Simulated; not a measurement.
## Cubic Cu₃N

These are r²SCAN+rVV10 (plane waves, PAW) values and carry that method's errors.

Numerical settings: plane-wave cutoff 560 eV, 10×10×10 k mesh, Fermi–Dirac smearing 0.01 eV, no spin polarisation, scalar-relativistic PAW data made under PBE.

Cell (relaxed at this level):

```cif
data_Cu3N
_chemical_formula_sum 'Cu3 N1'
_space_group_name_H-M_alt 'Pm-3m'
_space_group_IT_number 221
_space_group_name_Hall '-P 4 2 3'
_cell_length_a 3.77294
_cell_length_b 3.77294
_cell_length_c 3.77294
_cell_angle_alpha 90.000
_cell_angle_beta 90.000
_cell_angle_gamma 90.000
loop_
_atom_site_label
_atom_site_type_symbol
_atom_site_symmetry_multiplicity
_atom_site_Wyckoff_symbol
_atom_site_fract_x
_atom_site_fract_y
_atom_site_fract_z
_atom_site_occupancy
Cu1 Cu 3 d 0.00000 0.00000 0.50000 1
N1 N 1 a 0.00000 0.00000 0.00000 1
```

- band gap: 0.16 eV (indirect)
- smallest direct gap on the k points sampled: 0.75 eV
- direct gap at Γ: 3.15 eV

Computed values are for the static lattice.
